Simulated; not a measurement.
Compare A (`CCC=S`) with its isomer B (`C1CSC1`).

Gas-phase electronic energies from the program, PBE0-D4/def2-TZVP geometries. CCSD(T)/CBS is the MP2 limit (def2-TZVPP, def2-QZVPP) plus CCSD(T) − MP2 in def2-TZVPP, frozen cores. DFT in def2-TZVPP. B3LYP here is the variant with VWN-RPA as its local correlation; programs differ in this. Each species was taken in one conformer, which may not be the lowest.

(1) Which is lower in electronic energy at CCSD(T)/CBS, and by how much? (Best estimate.)

(2) Give E(B) − E(A) in kcal/mol with CCSD/def2-TZVPP, PBE-D4, CCSD(T)/def2-SVP, B3LYP-D4, ωB97M-V, PBE0-D4, HF/def2-TZVPP. (An estimate is asked.)

(3) Does the order hold for the free energy at 298.15 K (harmonic terms from PBE0-D4)? (An estimate is asked.)

Largest T1 diagnostic: 0.014.

Results:

(1) Computed: A, by 1.3 kcal/mol.

(2) The calculation gave: CCSD/def2-TZVPP 1.3, PBE-D4 0.1, CCSD(T)/def2-SVP 5.7, B3LYP-D4 3.4, ωB97M-V -0.3, PBE0-D4 -2.0, HF/def2-TZVPP 3.5. The order is the other way round with ωB97M-V, PBE0-D4.

(3) The calculation gave: Yes: G(B) − G(A) = +3.4 kcal/mol, for one conformer each.

Leaving LDA and LC-ωPBE aside and taking each functional with its dispersion term where it has one, the values, not all of them listed here, spread over 7.6 kcal/mol, from PBE-QIDH to BLYP-D4. LDA lies −3.6 kcal/mol from PBE without D4. From BLYP to BHLYP (50 % exact exchange), in def2-TZVPP and without D4, E(B) − E(A) moves by −4.4 kcal/mol.

Wall-clock times of runs on species here (10 atoms): BLYP-D4/def2-TZVPP single point (2 runs), 1.4 to 2.1 s each; PBE0-D4/def2-TZVPP single point (2 runs), 1.9 to 3.1 s each; wB97M-V/def2-TZVPP single point (2 runs), 8 to 11 s each; PBE0-D4/def2-TZVP vibrational analysis (2 runs), 51 s to 2.3 min each. They ran on 2 to 4 threads of AMD EPYC 7B13 or Arm Neoverse V1. The hosts were shared, so the times are rough. The program was a development build.
